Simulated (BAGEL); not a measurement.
# C5H6S (3-methylthiophene): HF/3-21G (density fitting with cc-pvqz-jkfit)

What is the vertical ionisation energy of C5H6S (3-methylthiophene) at HF/3-21G (density fitting with cc-pvqz-jkfit)? 

The results are computed with BAGEL 1.2.2.

## Step 1: Starting point

C5H6S has 12 atoms, charge 0, and is taken as a singlet. As SMILES, `Cc1ccsc1`. Geometry: relaxed at PBE0-D4/def2-TZVP.

Bond lengths: C1–C2 1.493 Å, C2–C3 1.423 Å, C3–C4 1.362 Å, C4–S5 1.705 Å, C2–C6 1.366 Å, S5–C6 1.706 Å, C1–H7 1.091 Å, C1–H8 1.094 Å, C1–H9 1.094 Å, C3–H10 1.083 Å, C4–H11 1.079 Å, C6–H12 1.080 Å. Some angles: C1–C2–C3 124.0°, C1–C2–C6 124.7°, C3–C2–C6 111.2°, C2–C3–C4 113.2°, C3–C4–S5 111.4°, C4–S5–C6 92.0°, C2–C6–S5 112.3°, C2–C1–H7 111.3°, C2–C1–H8 111.2°, C2–C1–H9 111.2°.

## Step 2: The energy at HF/3-21G (density fitting with cc-pvqz-jkfit)

File job.json:

```json
{ "bagel": [

{
  "title": "molecule",
  "basis": "3-21g",
  "df_basis": "cc-pvqz-jkfit",
  "angstrom": true,
  "geometry": [
    { "atom": "C", "xyz": [   -0.559360,   -0.591360,    1.528550 ] },
    { "atom": "C", "xyz": [   -0.158900,    0.026180,    0.229440 ] },
    { "atom": "C", "xyz": [    0.775370,   -0.553790,   -0.673670 ] },
    { "atom": "C", "xyz": [    0.977320,    0.197620,   -1.791100 ] },
    { "atom": "S", "xyz": [    0.036710,    1.618980,   -1.762770 ] },
    { "atom": "C", "xyz": [   -0.635610,    1.213700,   -0.247630 ] },
    { "atom": "H", "xyz": [   -1.290180,    0.026330,    2.051760 ] },
    { "atom": "H", "xyz": [   -1.001710,   -1.579720,    1.376020 ] },
    { "atom": "H", "xyz": [    0.304250,   -0.721100,    2.186730 ] },
    { "atom": "H", "xyz": [    1.276270,   -1.496870,   -0.493190 ] },
    { "atom": "H", "xyz": [    1.628230,   -0.010670,   -2.626420 ] },
    { "atom": "H", "xyz": [   -1.352420,    1.870700,    0.222270 ] }
  ]
},
{
  "title": "hf"
},
{
  "title": "print",
  "file": "orbitals.molden",
  "orbitals": true
}

]}
```

Command:

```bash
BAGEL_NUM_THREADS=1 BAGEL job.json > job.out
```

Log:

```text
* using 1 threads per process

  ===============================================================
  ===============================================================

  *** Geometry ***

  { "atom" : "C", "xyz" : [     -1.057037,     -1.117508,      2.888541 ] },
  { "atom" : "C", "xyz" : [     -0.300277,      0.049473,      0.433579 ] },
  { "atom" : "C", "xyz" : [      1.465237,     -1.046511,     -1.273052 ] },
  { "atom" : "C", "xyz" : [      1.846867,      0.373448,     -3.384688 ] },
  { "atom" : "S", "xyz" : [      0.069372,      3.059429,     -3.331153 ] },
  { "atom" : "C", "xyz" : [     -1.201129,      2.293561,     -0.467953 ] },
  { "atom" : "H", "xyz" : [     -2.438087,      0.049756,      3.877264 ] },
  { "atom" : "H", "xyz" : [     -1.892958,     -2.985238,      2.600301 ] },
  { "atom" : "H", "xyz" : [      0.574949,     -1.362682,      4.132321 ] },
  { "atom" : "H", "xyz" : [      2.411801,     -2.828674,     -0.931994 ] },
  { "atom" : "H", "xyz" : [      3.076909,     -0.020163,     -4.963214 ] },
  { "atom" : "H", "xyz" : [     -2.555703,      3.535111,      0.420029 ] },

  Number of auxiliary basis functions:      984

  Since a DF basis is specified, we compute 2- and 3-index integrals:
    o Being stored without compression. Storage requirement is 0.039 GB

  Number of basis functions:       70
  Number of electrons      :       52

    * METHOD: MOLECULE                             0.84

  *** RHF ***

  === Nuclear Repulsion ===
   271.8009426302

      * DIIS with orbital gradients will be used.

  === RHF iteration (3-21g) ===
      0       -587.19657630          0.01320517           0.12
      1       -587.27454425          0.00439062           0.12
      2       -587.28443477          0.00211798           0.12
      3       -587.28695811          0.00036730           0.12
      4       -587.28705605          0.00011659           0.12
      5       -587.28708208          0.00004049           0.12
      6       -587.28708578          0.00001608           0.12
      7       -587.28708617          0.00000461           0.12
      8       -587.28708621          0.00000122           0.12
      9       -587.28708621          0.00000065           0.12
     10       -587.28708621          0.00000020           0.12
     11       -587.28708621          0.00000006           0.12
     12       -587.28708621          0.00000002           0.12
     13       -587.28708621          0.00000001           0.12
    * SCF iteration converged.

    * Permanent dipole moment:
           (   -0.032274,     0.371256,    -0.338673) a.u.

    * METHOD: HF                                   1.92

    * METHOD: PRINT                                0.01

  ===============================================================
```

Run time: 2.9 s. Hardware: 1 thread of Intel Xeon 6975P-C (Granite Rapids), shared host; peak memory 0.2 GiB.

## Step 3: The doublet cation at the same level

File input.json:

```json
{ "bagel": [

{
  "title": "molecule",
  "basis": "3-21g",
  "df_basis": "cc-pvqz-jkfit",
  "angstrom": true,
  "geometry": [
    { "atom": "C", "xyz": [   -0.559360,   -0.591360,    1.528550 ] },
    { "atom": "C", "xyz": [   -0.158900,    0.026180,    0.229440 ] },
    { "atom": "C", "xyz": [    0.775370,   -0.553790,   -0.673670 ] },
    { "atom": "C", "xyz": [    0.977320,    0.197620,   -1.791100 ] },
    { "atom": "S", "xyz": [    0.036710,    1.618980,   -1.762770 ] },
    { "atom": "C", "xyz": [   -0.635610,    1.213700,   -0.247630 ] },
    { "atom": "H", "xyz": [   -1.290180,    0.026330,    2.051760 ] },
    { "atom": "H", "xyz": [   -1.001710,   -1.579720,    1.376020 ] },
    { "atom": "H", "xyz": [    0.304250,   -0.721100,    2.186730 ] },
    { "atom": "H", "xyz": [    1.276270,   -1.496870,   -0.493190 ] },
    { "atom": "H", "xyz": [    1.628230,   -0.010670,   -2.626420 ] },
    { "atom": "H", "xyz": [   -1.352420,    1.870700,    0.222270 ] }
  ]
},
{ "title": "uhf", "charge": 1, "nopen": 1 },
{ "title": "print", "file": "orbitals.molden", "orbitals": true }

]}
```

Command:

```bash
BAGEL_NUM_THREADS=1 BAGEL input.json > input.out
```

Log:

```text
* using 1 threads per process

  ===============================================================
  ===============================================================

  *** Geometry ***

  { "atom" : "C", "xyz" : [     -1.057037,     -1.117508,      2.888541 ] },
  { "atom" : "C", "xyz" : [     -0.300277,      0.049473,      0.433579 ] },
  { "atom" : "C", "xyz" : [      1.465237,     -1.046511,     -1.273052 ] },
  { "atom" : "C", "xyz" : [      1.846867,      0.373448,     -3.384688 ] },
  { "atom" : "S", "xyz" : [      0.069372,      3.059429,     -3.331153 ] },
  { "atom" : "C", "xyz" : [     -1.201129,      2.293561,     -0.467953 ] },
  { "atom" : "H", "xyz" : [     -2.438087,      0.049756,      3.877264 ] },
  { "atom" : "H", "xyz" : [     -1.892958,     -2.985238,      2.600301 ] },
  { "atom" : "H", "xyz" : [      0.574949,     -1.362682,      4.132321 ] },
  { "atom" : "H", "xyz" : [      2.411801,     -2.828674,     -0.931994 ] },
  { "atom" : "H", "xyz" : [      3.076909,     -0.020163,     -4.963214 ] },
  { "atom" : "H", "xyz" : [     -2.555703,      3.535111,      0.420029 ] },

  Number of auxiliary basis functions:      984

  Since a DF basis is specified, we compute 2- and 3-index integrals:
    o Being stored without compression. Storage requirement is 0.039 GB

  Number of basis functions:       70
  Number of electrons      :       52

    * METHOD: MOLECULE                             0.81

  *** Open-shell HF ***

  === Nuclear Repulsion ===
   271.8009426302

      * DIIS with orbital gradients will be used.

  === UHF iteration (3-21g) ===
      0       -586.89682580          0.02498751           0.24
      1       -586.98898709          0.00812019           0.24
      2       -587.00012091          0.00361608           0.24
      3       -587.00300911          0.00119299           0.24
      4       -587.00463108          0.00050095           0.24
      5       -587.00532521          0.00037041           0.24
      6       -587.00587001          0.00022558           0.24
      7       -587.00604548          0.00017376           0.24
      8       -587.00614179          0.00011914           0.24
      9       -587.00618721          0.00006741           0.24
[... 22 lines of this table left out ...]
     32       -587.00621049          0.00000002           0.24
     33       -587.00621049          0.00000001           0.24
     34       -587.00621049          0.00000001           0.24
     35       -587.00621049          0.00000001           0.24
    * SCF iteration converged.

    * S^2 (UHF) is 0.8437

    * Permanent dipole moment:
           (   -0.015478,     0.394221,    -0.390568) a.u.

    * METHOD: UHF                                  9.00

    * METHOD: PRINT                                0.01

  ===============================================================
```

Run time: 10 s. Hardware: 1 thread of Intel Xeon 6975P-C (Granite Rapids), shared host; peak memory 0.2 GiB.

## Step 4: Summary of results

At HF/3-21G (density fitting with cc-pvqz-jkfit):

| quantity | value |
| --- | --- |
| singlet C5H6S: total energy | -587.28709 Eh |
| singlet C5H6S: dipole moment | 1.28 D |
| singlet C5H6S: HOMO energy | -8.87 eV |
| singlet C5H6S: LUMO energy | 3.74 eV |
| singlet C5H6S: HOMO–LUMO gap | 12.61 eV |
| doublet cation: total energy | -587.00621 Eh |
| doublet cation: ⟨S²⟩ | 0.844 |
| vertical ionisation energy (to the doublet cation) | 7.643 eV |

In words: Removing an electron at fixed nuclei costs 7.64 eV (176 kcal/mol). The negative HOMO energy of the first species, 8.87 eV, lies 1.22 eV above that difference.
